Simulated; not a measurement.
Input (r2SCAN/def2-TZVPD):

Input:
```yaml
crystal:
  periodic: [false, false, false]
  atoms:
    - {symbol: S, position_ang: [-0.00745418, 0.00930076, 1.18886061]}
    - {symbol: C, position_ang: [-0.00314603, 1.23475990, -0.01554078]}
    - {symbol: C, position_ang: [0.00321953, -1.23485160, 0.00381953]}
    - {symbol: C, position_ang: [0.00610781, 0.70120956, -1.27203811]}
    - {symbol: C, position_ang: [0.00977370, -0.72102529, -1.26088861]}
    - {symbol: H, position_ang: [-0.00764255, 2.27441778, 0.26701165]}
    - {symbol: H, position_ang: [0.00407084, -2.26996127, 0.30263693]}
    - {symbol: H, position_ang: [0.01016329, 1.29868792, -2.17207880]}
    - {symbol: H, position_ang: [0.01694535, -1.33251200, -2.15145173]}
basis:
  gaussian:
    orbitals: def2-TZVPD
hamiltonian:
  xc: {name: r2SCAN}
total_charge: 1
magnetization: {spin_polarized: true, initial_magnetization: 1}
```

End of the output:

```
integrals: 0.16 GiB planned
1193 factors; their error is unknown
mean field: 1.53 GiB planned
mean field evaluation 1: about -15013.7047 eV, gradient 6.8e1 eV
mean field evaluation 2: about -14880.6725 eV, gradient 1.7e2 eV
mean field evaluation 4: about -15032.1860 eV, gradient 3.2e1 eV
mean field evaluation 8: about -15038.0762 eV, gradient 4.6e-1 eV
mean field evaluation 16: about -15038.0335 eV, gradient 3.8e-3 eV
mean field evaluation 32: about -15013.7047 eV, gradient 6.8e1 eV
mean field evaluation 64: about -15037.8606 eV, gradient 1.2e0 eV
mean field -15038.03350198 eV, -552.6375380525 hartree, gradient 5.8e-6 eV, S^2 0.770967; 5 other end points of the search recorded, 0 dependent functions left out
reference -15038.03351592 eV, -552.6375385650 hartree; 22, 21 occupied and 208, 209 virtual orbitals, 1193 factors
Total energy: -15038.03351592 eV, -552.6375385650 hartree
```
